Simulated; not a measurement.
Geometry optimisation, RHF/STO-3G.

Input file:

```yaml
crystal:
  periodic: [false, false, false]
  atoms:
    - { symbol: O, position_ang: [-0.5948, -1.405, -0.8246] }
    - { symbol: C, position_ang: [0.4854, -0.7769, -0.2205] }
    - { symbol: S, position_ang: [1.1774, -1.9614, 0.925] }
    - { symbol: C, position_ang: [0.1589, 0.5174, 0.4924] }
    - { symbol: C, position_ang: [-0.4979, 1.5109, -0.4918] }
    - { symbol: F, position_ang: [-0.7588, 2.6833, 0.2072] }
    - { symbol: H, position_ang: [-0.3652, -2.2848, -0.9935] }
    - { symbol: H, position_ang: [2.41138, -2.21524, 0.36173] }
    - { symbol: H, position_ang: [0.1535, -2.0086, 1.7997] }
    - { symbol: H, position_ang: [0.9453, 0.9619, 1.0297] }
    - { symbol: H, position_ang: [-0.683, 0.3062, 1.2853] }
    - { symbol: H, position_ang: [0.2215, 1.7675, -1.2606] }
    - { symbol: H, position_ang: [-1.4891, 1.1988, -0.9286] }
basis:
  gaussian: { orbitals: STO-3G }
hamiltonian:
  xc: hf
relax:
  f_tol: 0.02
  max_steps: 50
```

Command:

```bash
$ dft run input.yaml --threads 1 --pin off --max-ram 2048MiB --backend cpu --events-out ev --progress --plain --runs-dir out
```

Task: Where does it end, and by what steps?

Result: It did not converge within its limit. Limits of this set-up: minimal basis. After 49 steps the energy has fallen by 6.238 eV; H9 moved furthest, 2.63 Å. Parted: C2–S3.

```json
{"step": "0", "energy less start (eV)": "0.0000", "largest force component (eV/Å)": "6.295", "accepted": "yes"}
{"step": "2", "energy less start (eV)": "-3.5629", "largest force component (eV/Å)": "2.290", "accepted": "yes"}
{"step": "4", "energy less start (eV)": "-5.3811", "largest force component (eV/Å)": "1.492", "accepted": "yes"}
{"step": "6", "energy less start (eV)": "-6.0865", "largest force component (eV/Å)": "0.659", "accepted": "yes"}
{"step": "8", "energy less start (eV)": "-6.1602", "largest force component (eV/Å)": "0.655", "accepted": "yes"}
{"step": "10", "energy less start (eV)": "-6.1748", "largest force component (eV/Å)": "0.401", "accepted": "yes"}
{"step": "12", "energy less start (eV)": "-6.1848", "largest force component (eV/Å)": "0.096", "accepted": "yes"}
{"step": "14", "energy less start (eV)": "-6.1891", "largest force component (eV/Å)": "0.279", "accepted": "yes"}
{"step": "16", "energy less start (eV)": "-6.1952", "largest force component (eV/Å)": "0.147", "accepted": "yes"}
{"step": "18", "energy less start (eV)": "-6.1997", "largest force component (eV/Å)": "0.205", "accepted": "yes"}
{"step": "20", "energy less start (eV)": "-6.2036", "largest force component (eV/Å)": "0.282", "accepted": "yes"}
{"step": "22", "energy less start (eV)": "-6.2093", "largest force component (eV/Å)": "0.110", "accepted": "yes"}
{"step": "24", "energy less start (eV)": "-6.2113", "largest force component (eV/Å)": "0.061", "accepted": "yes"}
{"step": "26", "energy less start (eV)": "-6.2147", "largest force component (eV/Å)": "0.240", "accepted": "yes"}
{"step": "28", "energy less start (eV)": "-6.2173", "largest force component (eV/Å)": "0.135", "accepted": "yes"}
{"step": "30", "energy less start (eV)": "-6.2179", "largest force component (eV/Å)": "0.058", "accepted": "yes"}
{"step": "32", "energy less start (eV)": "-6.2117", "largest force component (eV/Å)": "0.717", "accepted": "no"}
{"step": "34", "energy less start (eV)": "-6.2234", "largest force component (eV/Å)": "0.109", "accepted": "yes"}
{"step": "36", "energy less start (eV)": "-6.2230", "largest force component (eV/Å)": "0.122", "accepted": "no"}
{"step": "38", "energy less start (eV)": "-6.2252", "largest force component (eV/Å)": "0.056", "accepted": "yes"}
{"step": "40", "energy less start (eV)": "-6.2266", "largest force component (eV/Å)": "0.127", "accepted": "yes"}
{"step": "42", "energy less start (eV)": "-6.2275", "largest force component (eV/Å)": "0.302", "accepted": "yes"}
{"step": "44", "energy less start (eV)": "-6.2306", "largest force component (eV/Å)": "0.075", "accepted": "yes"}
{"step": "46", "energy less start (eV)": "-6.2293", "largest force component (eV/Å)": "0.664", "accepted": "no"}
{"step": "48", "energy less start (eV)": "-6.2380", "largest force component (eV/Å)": "0.300", "accepted": "yes"}
{"step": "49", "energy less start (eV)": "-6.2385", "largest force component (eV/Å)": "0.711", "accepted": "yes"}
```

```xyz
13
Properties=species:S:1:pos:R:3
O -1.012 -1.431 -0.128
C -0.080 -0.496 -0.320
S 1.782 -3.235 0.970
C -0.741 0.829 0.175
C -0.305 2.027 -0.709
F -0.754 3.227 -0.179
H -0.616 -2.305 -0.376
H 2.822 -2.388 0.865
H 2.180 -3.647 2.178
H -0.367 0.993 1.187
H -1.828 0.772 0.229
H 0.791 2.041 -0.785
H -0.706 1.906 -1.726
```

Time of the run: 62 s on 1 CPU thread of a shared host.
